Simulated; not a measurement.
input.yaml

```yaml
crystal:
  periodic: [false, false, false]
  atoms:
    - { symbol: B, position_ang: [0.0, 0.0, 0.0] }
    - { symbol: Cl, position_ang: [0.0, 0.0, 2.11] }
    - { symbol: F, position_ang: [1.1431, 0.0, -0.66] }
    - { symbol: H, position_ang: [-1.0305, 0.0, -0.595] }
    - { symbol: H, position_ang: [0.0, 0.0, 3.78] }
magnetization:
  spin_polarized: true
  initial_magnetization: 1
basis:
  gaussian: { orbitals: def2-mTZVP }
hamiltonian:
  xc: pbe
relax:
  f_tol: 0.15
  max_steps: 25
  restrain:
    - { distance: [1, 4], at: 1.37, k: 30.0 }
    - { distance: [0, 1], at: 3.06, k: 30.0 }
output:
  orbitals: {}
```

Launched with:

```bash
$ dft run input.yaml --threads 2 --pin off --max-ram 3072MiB --backend cpu --events-out ev --progress --plain --runs-dir out
```

Hardware: 2 threads of Arm Neoverse V1 (shared host).

Question: Roughly how long does this run take, and how much memory?

Answer: 10 s, with a peak of 0.14 GiB, for 8 ionic steps.
